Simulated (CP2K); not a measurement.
# SiH3F (SMILES F[SiH3]): HF/STO-3G

What is the energy change on altering one bond length of SiH3F at HF/STO-3G? 

The results are computed with CP2K 2026.2.

7 further runs of the same task are left out: 5 that didn't finish, 2 set aside as unsound or not needed.

### 1 The system as given

The species is SiH3F (5 atoms), meant as a singlet with charge 0. As SMILES, `F[SiH3]`. Geometry: relaxed at PBE0-D4/def2-TZVP.

Bond lengths: F1–Si2 1.600 Å, Si2–H3 1.482 Å, Si2–H4 1.482 Å, Si2–H5 1.482 Å. Angles: F1–Si2–H3 108.3°, F1–Si2–H4 108.3°, F1–Si2–H5 108.3°, H3–Si2–H4 110.6°, H3–Si2–H5 110.6°, H4–Si2–H5 110.6°.

### 2 The energy at HF/STO-3G

The input, calc.inp:

```
&GLOBAL
    PROJECT calc
    RUN_TYPE ENERGY
    PRINT_LEVEL MEDIUM
&END GLOBAL

&FORCE_EVAL
    METHOD QS
    &DFT
        BASIS_SET_FILE_NAME ./sto_3g.basis
        POTENTIAL_FILE_NAME POTENTIAL
        CHARGE 0
        MULTIPLICITY 1
        &QS
            METHOD GAPW
            EPS_DEFAULT 1.0E-10
        &END QS
        &MGRID
            CUTOFF 280
            REL_CUTOFF 50
            NGRIDS 4
        &END MGRID
        &POISSON
            PERIODIC NONE
            POISSON_SOLVER MULTIPOLE
        &END POISSON
        &SCF
            SCF_GUESS ATOMIC
            EPS_SCF 1.0E-07
            MAX_SCF 100
            ADDED_MOS 10
            &DIAGONALIZATION
                ALGORITHM STANDARD
            &END DIAGONALIZATION
            &MIXING
                METHOD DIRECT_P_MIXING
                ALPHA 0.4
            &END MIXING
        &END SCF
        &XC
            &XC_FUNCTIONAL NONE
            &END XC_FUNCTIONAL
            &HF
                FRACTION 1
                &SCREENING
                    EPS_SCHWARZ 1.0E-10
                    SCREEN_ON_INITIAL_P F
                &END SCREENING
                &INTERACTION_POTENTIAL
                    POTENTIAL_TYPE COULOMB
                &END INTERACTION_POTENTIAL
                &MEMORY
                    MAX_MEMORY 1050
                &END MEMORY
            &END HF
        &END XC
        &PRINT
            &MOMENTS
                PERIODIC F
                REFERENCE COM
                MAX_MOMENT 1
            &END MOMENTS
            &MO ON
                ENERGIES T
                OCCUPATION_NUMBERS T
                NDIGITS 6
                &EACH
                    QS_SCF 0
                &END EACH
                ADD_LAST NUMERIC
            &END MO
            &LOWDIN ON
            &END LOWDIN
            &HIRSHFELD OFF
            &END HIRSHFELD
            &MO_MOLDEN ON
                NDIGITS 8
            &END MO_MOLDEN
        &END PRINT
    &END DFT
    &SUBSYS
        &CELL
            ABC [angstrom] 9.2 9.4 9.3
            PERIODIC NONE
        &END CELL
        &COORD
            SCALED T
            F    0.38287500   0.51862234   0.62374731
            Si   0.52612500   0.49925000   0.52818817
            H    0.48144022   0.48081383   0.37625269
            H    0.60496196   0.37173936   0.58004839
            H    0.61712500   0.62826064   0.54475806
        &END COORD
        &KIND F
            BASIS_SET STO-3G
            POTENTIAL ALL
            LEBEDEV_GRID 194
            RADIAL_GRID 100
        &END KIND
        &KIND Si
            BASIS_SET STO-3G
            POTENTIAL ALL
            LEBEDEV_GRID 194
            RADIAL_GRID 100
        &END KIND
        &KIND H
            BASIS_SET STO-3G
            POTENTIAL ALL
            LEBEDEV_GRID 194
            RADIAL_GRID 100
        &END KIND
    &END SUBSYS
&END FORCE_EVAL
```

Launch:

```bash
$ OMP_NUM_THREADS=1 cp2k.psmp -i calc.inp -o calc.out
```

The program printed:

```text
CP2K| version string:                                       CP2K version 2026.2
 CP2K| Input file name                                                  calc.inp

 GLOBAL| Basis set file name                                      ./sto_3g.basis
 GLOBAL| Potential file name                                           POTENTIAL
 GLOBAL| Coordinate file name                                      __STD_INPUT__
 GLOBAL| Method name                                                        CP2K
 GLOBAL| Project name                                                       calc
 GLOBAL| Run type                                                         ENERGY
 GLOBAL| FFT library                                                       FFTW3
 GLOBAL| Diagonalization library                                       ScaLAPACK
 GLOBAL| Global print level                                               MEDIUM
 GLOBAL| Total number of message passing processes                             1
 GLOBAL| Number of threads for this process                                    1
 GLOBAL| CPU model name                                                  UNKNOWN

 CELL| Volume [angstrom^3]:                                           804.264000
 CELL| Vector a [angstrom]:       9.200     0.000     0.000   |a| =     9.200000
 CELL| Vector b [angstrom]:       0.000     9.400     0.000   |b| =     9.400000
 CELL| Vector c [angstrom]:       0.000     0.000     9.300   |c| =     9.300000
 CELL| Angle (b,c), alpha [degree]:                                    90.000000
 CELL| Angle (a,c), beta  [degree]:                                    90.000000
 CELL| Angle (a,b), gamma [degree]:                                    90.000000
 CELL| Numerically orthorhombic:                                             YES
 CELL| Periodicity                                                          NONE

 GENERATE|  Preliminary Number of Bonds generated:                             0
 GENERATE|  Achieved consistency in connectivity generation.

 PW_GRID| Information for grid number                                          1
 PW_GRID| Cutoff [a.u.]                                                     36.0
 PW_GRID| spherical cutoff:                                                   NO
 PW_GRID|   Bounds   1              0      49                Points:          50
 PW_GRID|   Bounds   2              0      49                Points:          50
 PW_GRID|   Bounds   3              0      49                Points:          50
 PW_GRID| Volume element (a.u.^3)  0.4342E-01     Volume (a.u.^3)      5427.4426
 PW_GRID| Grid span                                                    HALFSPACE

 *** WARNING in qs_environment.F:2210 :: More added MOs requested than     ***
 *** available. The full set of unoccupied MOs will be used. Use           ***
 *** 'ADDED_MOS -1' to always use all available MOs and to get rid of this ***
 *** warning.                                                              ***

 DFT| Spin restricted Kohn-Sham (RKS) calculation                            RKS
 DFT| Multiplicity                                                             1
 DFT| Number of spin states                                                    1
 DFT| Charge                                                                   0
 DFT| Self-interaction correction (SIC)                                       NO
 DFT| Cutoffs: density                                              1.000000E-10
 DFT|          gradient                                             1.000000E-10
 DFT|          tau                                                  1.000000E-10
 DFT|          cutoff_smoothing_range                               0.000000E+00
 DFT| XC density smoothing                                                  NONE
 DFT| XC derivatives                                                          PW

 FUNCTIONAL| NO EXCHANGE-CORRELATION FUNCTIONAL USED.

 QS| Method:                                                                GAPW
 QS| Density plane wave grid type                        NON-SPHERICAL FULLSPACE
 QS| Number of grid levels:                                                    4
 QS| Density cutoff [a.u.]:                                                140.0
 QS| Multi grid cutoff [a.u.]: 1) grid level                               140.0
 QS|                           2) grid level                                46.7
 QS|                           3) grid level                                15.6
 QS|                           4) grid level                                 5.2
 QS| Grid level progression factor:                                          3.0
 QS| Relative density cutoff [a.u.]:                                        25.0
 QS| Interaction thresholds: eps_pgf_orb:                                1.0E-05
 QS|                         eps_filter_matrix:                          0.0E+00
 QS|                         eps_core_charge:                            1.0E-12
 QS|                         eps_rho_gspace:                             1.0E-10
 QS|                         eps_rho_rspace:                             1.0E-10
 QS|                         eps_gvg_rspace:                             1.0E-05
 QS|                         eps_ppl:                                    1.0E-02
 QS|                         eps_ppnl:                                   1.0E-07
 QS| GAPW|      One center basis from orbital basis primitives
 QS| GAPW|                   eps_fit:                                    1.0E-04
 QS| GAPW|                   eps_iso:                                    1.0E-12
 QS| GAPW|                   eps_svd:                                    1.0E-08
 QS| GAPW|                   eps_cpc:                                    1.0E-10
[... 180 lines left out ...]
  Step     Update method      Time    Convergence         Total energy    Change
[... 1 line left out ...]
  Decoupling Energy:                                              -0.0000001079
[... 2 lines left out ...]
  Decoupling Energy:                                               0.0000559786
[... 1 line left out ...]
  Decoupling Energy:                                               0.0001071759
[... 1 line left out ...]
  Decoupling Energy:                                               0.0001217436
[... 1 line left out ...]
  Decoupling Energy:                                               0.0001169495
[... 1 line left out ...]
  Decoupling Energy:                                               0.0001063833
[... 1 line left out ...]
  Decoupling Energy:                                               0.0000959835
[... 1 line left out ...]
  Decoupling Energy:                                               0.0000875449
[... 1 line left out ...]
  Decoupling Energy:                                               0.0000656498
[... 1 line left out ...]
  Decoupling Energy:                                               0.0000658055
[... 1 line left out ...]
  Decoupling Energy:                                               0.0000655694
[... 1 line left out ...]
  Decoupling Energy:                                               0.0000656614
[... 1 line left out ...]
  Decoupling Energy:                                               0.0000656509
[... 1 line left out ...]
  Decoupling Energy:                                               0.0000656484
[... 1 line left out ...]
  Decoupling Energy:                                               0.0000656484
[... 2 lines left out ...]
  *** SCF run converged in    15 steps ***

  Electronic density on regular grids:        -15.6179377528       10.3820622472
  Core density on regular grids:                2.9999999998      -23.0000000002
  Hard and soft densities (Lebedev):          -24.2875167652      -13.9054400136
  Total Rho_soft + Rho1_hard - Rho1_soft      -26.0000145045
  Total charge density (r-space):             -23.0000145046
  Total Rho_soft + Rho0_soft (g-space):        -0.0000145465

  Overlap energy of the core charge distribution:               0.00000013501091
  Self energy of the core charge distribution:               -234.45521880613390
  Core Hamiltonian energy:                                   -158.97577480841906
  Hartree energy:                                              48.29361552944329
  Exchange-correlation energy:                                  0.00000000000000
  Hartree-Fock Exchange energy:                               -31.87268003500265

  GAPW| Exc from hard and soft atomic rho1:                     0.00000000000000
  GAPW| local Eh = 1 center integrals:                         -8.37630015067633

  Total energy:                                              -385.38635813577775

 MO| EIGENVALUES AND OCCUPATION NUMBERS
 MO|
 MO|  Index      Eigenvalue [a.u.]        Eigenvalue [eV]             Occupation
 MO|      1             -68.020351           -1850.927892               2.000000
 MO|      2             -25.823467            -702.692274               2.000000
 MO|      3              -6.001119            -163.298759               2.000000
[... 13 lines of this table left out ...]
 MO|     17               0.560325              15.247226               0.000000
 MO| Sum:                                                              26.000000
 MO| E(Fermi):           -0.383351 a.u.        -10.431504 eV
 MO| Band gap:            0.878484 a.u.         23.904761 eV

 !-----------------------------------------------------------------------------!
                     Mulliken Population Analysis

 #  Atom  Element  Kind  Atomic population                           Net charge
       1     F        1          9.334087                             -0.334087
       2     Si       2         13.174172                              0.825828
       3     H        3          1.163774                             -0.163774
       4     H        3          1.164011                             -0.164011
       5     H        3          1.163956                             -0.163956
 # Total charge                             26.000000                 -0.000000

 !-----------------------------------------------------------------------------!

 LOWDIN POPULATION ANALYSIS

 #  Atom  Element  Kind  Atomic population                           Net charge
       1     F        1          9.280758                             -0.280758
       2     Si       2         13.224155                              0.775845
       3     H        3          1.164919                             -0.164919
       4     H        3          1.165107                             -0.165107
       5     H        3          1.165061                             -0.165061
 # Total charge                             26.000000                 -0.000000

 ELECTRIC/MAGNETIC MOMENTS
  Reference Point [Bohr]              8.24643902      8.99281181      9.88984389
  Charges
    Electronic=    -26.00000000    Core=    26.00000000    Total=    -0.00000000
  Dipoles are based on the traditional operator.
  Dipole moment [Debye]
    X=  0.8587200E+00 Y= -0.1184365E+00 Z= -0.5800790E+00  Total=      1.0430335

 ENERGY| Total FORCE_EVAL ( QS ) energy [hartree]           -385.386358135777755

 MEMORY| Estimated peak process memory [MiB]                                 450

 -------------------------------------------------------------------------------
 ----                             MULTIGRID INFO                            ----
 -------------------------------------------------------------------------------
 count for grid        1:           2691          cutoff [a.u.]          140.00
 count for grid        2:            339          cutoff [a.u.]           46.67
 count for grid        3:            115          cutoff [a.u.]           15.56
 count for grid        4:             12          cutoff [a.u.]            5.19
 total gridlevel count  :           3157

 -------------------------------------------------------------------------------
 -                                                                             -
 -                                T I M I N G                                  -
 -                                                                             -
 -------------------------------------------------------------------------------
 SUBROUTINE                       CALLS  ASD         SELF TIME        TOTAL TIME
                                MAXIMUM       AVERAGE  MAXIMUM  AVERAGE  MAXIMUM
 CP2K                                 1  1.0    0.009    0.009    2.795    2.795
 qs_energies                          1  2.0    0.000    0.000    2.588    2.588
 scf_env_do_scf                       1  3.0    0.000    0.000    2.474    2.474
 scf_env_do_scf_inner_loop           15  4.0    0.001    0.001    2.474    2.474
 qs_ks_update_qs_env                 15  5.0    0.000    0.000    1.736    1.736
 rebuild_ks_matrix                   15  6.0    0.000    0.000    1.735    1.735
 qs_ks_build_kohn_sham_matrix        15  7.0    0.002    0.002    1.735    1.735
 fft_wrap_pw1pw2                    171  9.3    0.002    0.002    1.654    1.654
 fft_wrap_pw1pw2_140                 78 10.1    0.024    0.024    1.543    1.543
 fft3d_s                            172 11.2    1.019    1.019    1.024    1.024
 qs_rho_update_rho_low               16  5.0    0.000    0.000    0.788    0.788
 calculate_rho_elec                  16  6.0    0.041    0.041    0.786    0.786
 density_rs2pw                       16  7.0    0.001    0.001    0.703    0.703
 sum_up_and_integrate                15  8.0    0.000    0.000    0.474    0.474
 integrate_v_rspace                  15  9.0    0.000    0.000    0.474    0.474
 -------------------------------------------------------------------------------

 -------------------------------------------------------------------------------
```

It took 3 s on 1 thread of Arm Neoverse V2, shared host; peak memory 0.44 GiB.

(Continued in part 2 of 2.)
